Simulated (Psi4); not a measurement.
# HF/def2-SVPD run of P4 (SMILES P12P3P1P23)

Aim: the vertical ionisation energy of P4 at HF/def2-SVPD, from 2 runs. Input form: a Python script.

Program for the calculation: Psi4 1.11.

3 further runs of the same task are left out: 3 set aside as unsound or not needed.

### Step 1. Starting point

The species is P4 (4 atoms), meant as a singlet with charge 0. SMILES: `P12P3P1P23`. The coordinates come from a PBE0-D4/def2-TZVP relaxation.

Bond lengths: P1–P2 2.184 Å, P1–P3 2.184 Å, P2–P3 2.184 Å, P1–P4 2.184 Å, P2–P4 2.184 Å, P3–P4 2.184 Å. Some angles: P1–P2–P3 60.0°, P1–P2–P4 60.0°, P3–P2–P4 60.0°, P2–P1–P3 60.0°, P2–P1–P4 60.0°, P3–P1–P4 60.0°, P1–P3–P2 60.0°, P1–P3–P4 60.0°, P2–P3–P4 60.0°, P1–P4–P2 60.0°.

### Step 2. Energy and forces at HF/def2-SVPD

p4.xyz

```xyz
4
P4
P     -0.724800    -0.100000     1.119400
P      1.294900     0.109800     0.315700
P     -0.185000    -1.091700    -0.749800
P     -0.385100     1.081900    -0.685200
```

run.py

```python
import psi4

psi4.set_memory(1600000000)
psi4.set_num_threads(1)
psi4.core.set_output_file('run.log', False)

with open('p4.xyz') as f:
    atoms = ''.join(f.readlines()[2:])
mol = psi4.geometry('0 1\n' + atoms + 'symmetry c1')

psi4.set_options(dict(basis='def2-SVPD', puream=True, e_convergence=1e-09, d_convergence=1e-08, scf_type='pk'))

energy_value, wavefunction = psi4.gradient("hf", return_wfn=True)
psi4.oeprop(wavefunction, "MULLIKEN_CHARGES", "MAYER_INDICES", "DIPOLE")
print('gradient / Eh bohr^-1')
print(energy_value.np.round(6))
print(f'energy = {wavefunction.energy():.10f} Eh')
```

Started as:

```sh
$ python run.py
```

run.log:

```text
gradient() will perform analytic gradient computation.

   => Loading Basis Set <=

    Name: DEF2-SVPD
    Role: ORBITAL
    Keyword: BASIS

         ---------------------------------------------------------
                                   SCF
                              RHF Reference
                        1 Threads,   1525 MiB Core
         ---------------------------------------------------------

  ==> Geometry <==

    Molecular point group: c1
    Full point group: C1

    Geometry (in Angstrom), charge = 0, multiplicity = 1:

       Center              X                  Y                   Z               Mass
    ------------   -----------------  -----------------  -----------------  -----------------
         P           -0.724800000000    -0.100000000000     1.119375000000    30.973761998420
         P            1.294900000000     0.109800000000     0.315675000000    30.973761998420
         P           -0.185000000000    -1.091700000000    -0.749825000000    30.973761998420
         P           -0.385100000000     1.081900000000    -0.685225000000    30.973761998420

  Running in c1 symmetry.

  Rotational constants: A =      0.11413  B =      0.11412  C =      0.11412 [cm^-1]
  Rotational constants: A =   3421.49232  B =   3421.34429  C =   3421.28712 [MHz]
  Nuclear repulsion =  327.132424195368571

  Charge       = 0
  Multiplicity = 1
  Electrons    = 60
  Nalpha       = 30
  Nbeta        = 30

  ==> Algorithm <==

  SCF Algorithm Type is PK.
  DIIS enabled.
  MOM disabled.
  Fractional occupation disabled.
  Guess Type is SAD.
  Energy threshold   = 1.00e-09
  Density threshold  = 1.00e-08
  Integral threshold = 1.00e-12

  ==> Primary Basis <==

  Basis Set: DEF2-SVPD
    Blend: DEF2-SVPD
    Number of shells: 40
    Number of basis functions: 96
    Number of Cartesian functions: 104
    Spherical Harmonics?: true
    Max angular momentum: 2

  ==> Integral Setup <==

  Using in-core PK algorithm.
   Calculation information:
      Number of atoms:                   4
      Number of AO shells:              40
      Number of primitives:             80
      Number of atomic orbitals:       104
      Number of basis functions:        96

      Integral cutoff                 1.00e-12
      Number of threads:                 1

  Performing in-core PK
  Using 21682992 doubles for integral storage.
  We computed 312145 shell quartets total.
  Whereas there are 336610 unique shell quartets.

  ==> DiskJK: Disk-Based J/K Matrices <==

    J tasked:                  Yes
    K tasked:                  Yes
    wK tasked:                  No
    Memory [MiB]:             1144
    Schwarz Cutoff:          1E-12

  Minimum eigenvalue in the overlap matrix is 1.4830269317E-03.
  Reciprocal condition number of the overlap matrix is 2.0257599664E-04.
    Using symmetric orthogonalization.

  ==> Pre-Iterations <==

  SCF Guess: Superposition of Atomic Densities via on-the-fly atomic UHF (no occupation information).

   -------------------------
    Irrep   Nso     Nmo
   -------------------------
     A         96      96
   -------------------------
    Total      96      96
   -------------------------

  ==> Iterations <==

                        Total Energy        Delta E     RMS |[F,P]|

   @RHF iter SAD: -1362.60132016042598   -1.36260e+03   0.00000e+00
   @RHF iter   1: -1362.54122495328420    6.00952e-02   1.39717e-03 ADIIS/DIIS
   @RHF iter   2: -1362.55558450223316   -1.43595e-02   5.60083e-04 ADIIS/DIIS
   @RHF iter   3: -1362.55788259793530   -2.29810e-03   1.81349e-04 ADIIS/DIIS
   @RHF iter   4: -1362.55838838830300   -5.05790e-04   5.75648e-05 DIIS
   @RHF iter   5: -1362.55847139189791   -8.30036e-05   1.25893e-05 DIIS
   @RHF iter   6: -1362.55847559828453   -4.20639e-06   1.60057e-06 DIIS
   @RHF iter   7: -1362.55847564517012   -4.68856e-08   1.59002e-07 DIIS
   @RHF iter   8: -1362.55847564566398   -4.93856e-10   2.97667e-08 DIIS
   @RHF iter   9: -1362.55847564567057   -6.59384e-12   1.42687e-08 DIIS
   @RHF iter  10: -1362.55847564567148   -9.09495e-13   1.20106e-09 DIIS
  Energy and wave function converged.

  ==> Post-Iterations <==

    Orbital Energies [Eh]
    ---------------------

    Doubly Occupied:

       1A    -79.950249     2A    -79.950221     3A    -79.950218
       4A    -79.950217     5A     -7.518051     6A     -7.517717
       7A     -7.517715     8A     -7.517714     9A     -5.415779
      10A     -5.415115    11A     -5.415113    12A     -5.415112
      13A     -5.413813    14A     -5.413813    15A     -5.413759
      16A     -5.413759    17A     -5.413758    18A     -5.413574
      19A     -5.413573    20A     -5.413572    21A     -1.069173
      22A     -0.718560    23A     -0.718548    24A     -0.718544
      25A     -0.464796    26A     -0.392470    27A     -0.392459
      28A     -0.392454    29A     -0.358688    30A     -0.358685

    Virtual:

      31A      0.088643    32A      0.088651    33A      0.088654
      34A      0.098312    35A      0.098317    36A      0.098325
      37A      0.145530    38A      0.197079    39A      0.215411
      40A      0.215415    41A      0.215416    42A      0.238896
      43A      0.238900    44A      0.238902    45A      0.257865
      46A      0.257866    47A      0.315118    48A      0.315126
      49A      0.315129    50A      0.372404    51A      0.372406
      52A      0.372410    53A      0.389990    54A      0.389991
      55A      0.398221    56A      0.398227    57A      0.398229
      58A      0.414227    59A      0.414228    60A      0.414233
      61A      0.675106    62A      0.757733    63A      0.779232
      64A      0.779235    65A      0.783060    66A      0.783071
      67A      0.783078    68A      0.794240    69A      0.794254
      70A      0.794262    71A      0.910073    72A      0.910088
      73A      0.910093    74A      0.998059    75A      0.998060
      76A      1.006320    77A      1.006327    78A      1.006330
      79A      1.024484    80A      1.024487    81A      1.024498
      82A      1.082755    83A      1.082765    84A      1.082769
      85A      1.099677    86A      1.099683    87A      1.099695
      88A      1.116872    89A      1.116873    90A      1.362680
      91A      1.362693    92A      1.362715    93A      1.514009
      94A      1.609521    95A      1.609522    96A      1.609522

    Final Occupation by Irrep:
              A
    DOCC [    30 ]
    NA   [    30 ]
    NB   [    30 ]

  @RHF Final Energy: -1362.55847564567148

   => Energetics <=

    Nuclear Repulsion Energy =            327.1324241953685714
    One-Electron Energy =               -2538.5273622997474376
    Two-Electron Energy =                 848.8364624587075014
    Total Energy =                      -1362.5584756456714786

Computation Completed

Properties will be evaluated at   0.000000,   0.000000,   0.000000 [a0]

Properties computed using the SCF density matrix

 Multipole Moments:

 ------------------------------------------------------------------------------------
     Multipole            Electronic (a.u.)      Nuclear  (a.u.)        Total (a.u.)
 ------------------------------------------------------------------------------------

 L = 1.  Multiply by 2.5417464519 to convert [e a0] to [Debye]
 Dipole X            :         -0.0000141           -0.0000000           -0.0000141
 Dipole Y            :         -0.0000070           -0.0000000           -0.0000070
 Dipole Z            :         -0.0000065            0.0000000           -0.0000065
 Magnitude           :                                                    0.0000170

 ------------------------------------------------------------------------------------

	total time  =          5 seconds =       0.08 minutes

         ------------------------------------------------------------
                                   SCF GRAD
         ------------------------------------------------------------

  ==> Geometry <==

    Molecular point group: c1
    Full point group: C1

    Geometry (in Angstrom), charge = 0, multiplicity = 1:

       Center              X                  Y                   Z               Mass
    ------------   -----------------  -----------------  -----------------  -----------------
         P           -0.724800000000    -0.100000000000     1.119375000000    30.973761998420
         P            1.294900000000     0.109800000000     0.315675000000    30.973761998420
         P           -0.185000000000    -1.091700000000    -0.749825000000    30.973761998420
         P           -0.385100000000     1.081900000000    -0.685225000000    30.973761998420

  Nuclear repulsion =  327.132424195368571

  ==> Basis Set <==

  Basis Set: DEF2-SVPD
    Blend: DEF2-SVPD
    Number of shells: 40
    Number of basis functions: 96
    Number of Cartesian functions: 104
    Spherical Harmonics?: true
    Max angular momentum: 2

  ==> DirectJKGrad: Integral-Direct SCF Gradients <==

    Gradient:                    1
    J tasked:                  Yes
    K tasked:                  Yes
    wK tasked:                  No
    Integrals threads:           1
    Schwarz Cutoff:          1E-12

  -Total Gradient:
     Atom            X                  Y                   Z
    ------   -----------------  -----------------  -----------------
       1        0.003146881141     0.000431627952    -0.004883036647
       2       -0.005609890440    -0.000482193218    -0.001369899618
       3        0.000798883725     0.004769268547     0.003273254773
       4        0.001664125576    -0.004718703270     0.002979681495

	total time  =         14 seconds =       0.23 minutes

Properties will be evaluated at   0.000000,   0.000000,   0.000000 [a0]
OEProp: No title given, name of density matrix used for the following properties is 'SCF density'

 Multipole Moments:

 ------------------------------------------------------------------------------------
     Multipole            Electronic (a.u.)      Nuclear  (a.u.)        Total (a.u.)
 ------------------------------------------------------------------------------------

 L = 1.  Multiply by 2.5417464519 to convert [e a0] to [Debye]
 Dipole X            :         -0.0000141           -0.0000000           -0.0000141
 Dipole Y            :         -0.0000070           -0.0000000           -0.0000070
 Dipole Z            :         -0.0000065            0.0000000           -0.0000065
 Magnitude           :                                                    0.0000170

 ------------------------------------------------------------------------------------
  Mulliken Charges: (a.u.)
   Center  Symbol    Alpha    Beta     Spin     Total
       1     P     7.50000  7.50000  0.00000 -0.00000
       2     P     7.49999  7.49999  0.00000  0.00002
       3     P     7.50001  7.50001  0.00000 -0.00001
       4     P     7.50000  7.50000  0.00000 -0.00000

   Total alpha = 30.00000, Total beta = 30.00000, Total charge = -0.00000

  Mayer Bond Indices:

  Irrep: 1 Size: 4 x 4

                 1                   2                   3                   4

    1     0.00000000000000     1.00694873436937     1.00696300773649     1.00696026202535
    2     1.00694873436937     0.00000000000000     1.00695493457319     1.00694610378587
    3     1.00696300773649     1.00695493457319     0.00000000000000     1.00696442567518
    4     1.00696026202535     1.00694610378587     1.00696442567518     0.00000000000000

  Atomic Valences:

 #  #
 Irrep: 1
      1:    3.020872004131206
      2:    3.020849772728426
      3:    3.020882367984853
      4:    3.020870791486395
```

On the terminal:

```text
gradient / Eh bohr^-1
[[ 0.003147  0.000432 -0.004883]
 [-0.00561  -0.000482 -0.00137 ]
 [ 0.000799  0.004769  0.003273]
 [ 0.001664 -0.004719  0.00298 ]]
energy = -1362.5584756457 Eh
```

It took 22 s on 1 thread of Intel Xeon at 2.50GHz (Skylake/Cascade Lake), shared host; peak memory 0.34 GiB.

[end of part 1 of 2]
